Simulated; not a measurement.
A nudged elastic band was laid between two geometries of C2H4NO (8 atoms, charge -1, multiplicity 1).

These are results of an electronic-structure code, UKS PBE0-D4/def2-SVP, not measurements.

| Item | Value |
| --- | --- |
| movable images | 9 |
| climbing image | yes |
| spring | 5.0 eV/Å² |
| optimiser | quadratic models (default) |
| start path | through a guess of the saddle point |
| force threshold | 0.05 eV/Å |
| iteration limit | 60 |
| end points | relaxed |

First end point:

```xyz
8
Properties=species:S:1:pos:R:3
C 0.254 0.914 -0.416
O 0.419 -0.440 -0.594
C -0.301 -1.264 0.502
N -0.951 -0.848 1.435
H -0.240 1.404 -1.289
H 1.221 1.449 -0.260
H -0.383 1.073 0.486
H -0.018 -2.287 0.137
```

Last end point:

```xyz
8
Properties=species:S:1:pos:R:3
C 0.451 1.464 -0.433
O 0.331 0.047 -0.993
C -0.647 -1.496 0.928
N -1.077 -2.231 1.718
H -0.280 0.175 -1.719
H 1.522 1.477 -0.098
H -0.084 1.381 0.558
H -0.215 -0.816 0.041
```

(1) What changes between the two ends?

(2) Give the energies along the band, and the barrier.

(3) What is the geometry of the highest image?

Answers

(1) Bonds broken: C1–H5, O2–C3. Bonds formed: O2–H5. C2H4NO becomes CH3O + HCN (or HNC).

(2) It converged. The highest image is number 5 of 0 to 10, 3.18 eV above the first end and 1.54 eV above the last; the last end lies 1.64 eV above the first. Neighbouring images differ by up to 1.4 eV, so the band resolves the path poorly. A vibrational analysis at the climbing image gives one clearly imaginary mode, 1346i cm⁻¹: a first-order saddle point. The orbitals stay closed-shell, which can raise the energy where a bond breaks towards radicals; this wasn't checked here. Limits of this set-up: an anion without diffuse functions, the dipole of an ion depends on the origin.

```csv
image,path coordinate (Å),energy (eV),C1–H5 (Å),O2–C3 (Å),O2–H5 (Å)
0,0.00,0.00,1.12,1.55,2.08
1,0.29,0.03,1.12,1.55,2.05
2,0.59,0.20,1.11,1.56,1.94
3,0.88,1.05,1.10,1.66,1.68
4,1.17,2.49,1.16,1.84,1.39
5,1.46,3.18,1.33,2.03,1.10
6,2.01,2.62,1.82,2.35,0.95
7,2.55,2.37,1.91,2.62,0.96
8,3.08,1.99,1.93,2.66,0.96
9,3.61,1.68,1.95,2.66,0.96
10,4.15,1.64,1.96,2.65,0.96
```

(3) 
```xyz
8
Properties=species:S:1:pos:R:3
C 0.198 1.312 -0.389
O 0.322 -0.167 -0.803
C -0.326 -1.450 0.628
N -0.713 -1.057 1.665
H -0.134 0.589 -1.453
H 1.202 1.662 -0.057
H -0.467 1.334 0.502
H -0.082 -2.222 -0.093
```

Time of the run: 11 min on 2 threads of Arm Neoverse V1, on a shared host, peak memory 0.22 GiB.
